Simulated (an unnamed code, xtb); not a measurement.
PBE against CCSD(T) for SiH3, multiplicity 2. Each level is taken at its own relaxed geometries (xtb for GFN1-xTB; the unnamed code for the rest; where no basis is named, def2-TZVP; correlated levels with the program's default frozen cores; DFT functionals carry a dispersion term only where D3 is named; B3LYP without a tag has the VWN-RPA local term).

The structure compared is the lowest at CCSD(T) among those that both levels reach and that pass the checks made (modes over 15 cm⁻¹, clear bonding, no singlet with degenerate open orbitals and, where defined, T1 under 0.022 for singlets or 0.03 for open shells and <S²> within 0.1 of the pure value). Its geometry at PBE:

```xyz
4

Si     0.0000    -0.1953     0.0000
H     -0.7126     0.2579     1.2343
H     -0.7126     0.2579    -1.2343
H      1.4252     0.2579     0.0000
```
Charge 0, spin multiplicity 2.

```tsv
quantity	GFN1-xTB	B3LYP/6-31G*	HF	PBE	r2SCAN	MP2/6-31G*	MP2	CCSD(T)
D3h saddle (trigonal planar; mode on H atoms) above the C3v minimum (kcal/mol)	-	5.3	8.4	4.2	4.0	6.0	5.8	[?]
mean Si–H bond (Å)	1.468	1.489	1.476	1.496	1.484	1.483	1.477	[?]
highest mode (cm⁻¹)	2107	2253	2322	2181	2241	2337	2312	[?]
harmonic zero-point energy (kcal/mol)	12.55	13.36	14.09	12.87	13.24	13.90	13.76	[?]
```

**Question.** Estimate the withheld CCSD(T) values from the levels shown.

**Answer.** 
- D3h saddle (trigonal planar; mode on H atoms) above the C3v minimum (kcal/mol), CCSD(T): 5.3
- mean Si–H bond (Å), CCSD(T): 1.482
- highest mode (cm⁻¹), CCSD(T): 2268
- harmonic zero-point energy (kcal/mol), CCSD(T): 13.47

PBE − CCSD(T): D3h saddle (trigonal planar; mode on H atoms) above the C3v minimum (kcal/mol) -1.2; mean Si–H bond (Å) +0.014; highest mode (cm⁻¹) -87; harmonic zero-point energy (kcal/mol) -0.60.

A dash: that level gave no like point that passes the checks.

Energy differences are electronic, without zero-point terms. The ab initio and DFT runs are unrestricted. Only some starts were tried; other isomers or loose complexes may lie lower. Modes are matched by rank, not by symmetry. 

CCSD(T) is a level with limits of its own, so these are differences from it and not errors. Differences are taken before rounding.
Like structures have the same bonds, angles within 12° and torsions within 30°; open shells and d-metal species must also agree within 0.045 Å and 12 % in the top mode, and such a diatomic may not be both longer by over 0.015 Å and stiffer by over 3 % at one level, to screen out the grossest mismatches of electronic state.
GFN1-xTB: This xTB method has no spin polarisation; the multiplicity only sets the occupations.
Bonds are judged by distance (1.2 times the sum of covalent radii, 1.32 for bridging hydrogen, 1.5 where pieces are held stiffly; atoms across a flat four-ring of two O, N, S or halogen bridges, and doubly bridged s-block atoms, are not joined).
